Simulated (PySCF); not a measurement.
## How exact exchange moves a shielding

Molecule: `C[C@H](F)[C@@H](C)F`, C4H8F2.

Structure with atom numbers: `[CH3:1][C@H:2]([F:3])[C@@H:4]([CH3:5])[F:6]`; H(Xn) means a hydrogen on atom n.

GIAO shieldings (ppm, equivalent atoms averaged) in PySCF 2.14.0 with density-fitted response routines on the PBE0-D3(BJ)/def2-SVP geometry, basis pcSseg-1, gas phase, non-relativistic:

```tsv
functional	exact exchange (%)	σ(C2/C4)	σ(F3/F6)
BLYP	0	77.8	371.9
BP86	0	83.9	375.7
PBE	0	84.2	373.6
B3LYP	20	85.0	386.3
PBE0	25	92.5	390.8
mPW1PW91	25	91.8	391.4
HF	100	108.9	425.8
```

(1) Fit each shielding as a line in the percentage of exact exchange.

(2) What does the line predict for BHandHLYP (50 %), and what does the run give?

Results:

(1) σ(C2/C4) = 82.6 + 0.27 x (rms 2.7 ppm); σ(F3/F6) = 375.3 + 0.52 x (rms 2.2 ppm). The functionals also differ in their semilocal parts, which the line can't hold; Hartree–Fock has no correlation at all.

(2) σ(C2/C4): 96.1 predicted, 94.3 computed; σ(F3/F6): 401.3 predicted, 403.3 computed ppm.

Run times: 7 timed runs behind this (inputs of 14 atoms) needed 5.1 to 17 s of wall time each (median 11 s), on one thread (processor not recorded). For example: HF/pcSseg-1 NMR shielding, 5.1 s; B3LYP/pcSseg-1 NMR shielding, 11 s; mPW1PW91/pcSseg-1 NMR shielding, 12 s; BP86/pcSseg-1 NMR shielding, 17 s. This isn't a like-for-like benchmark.
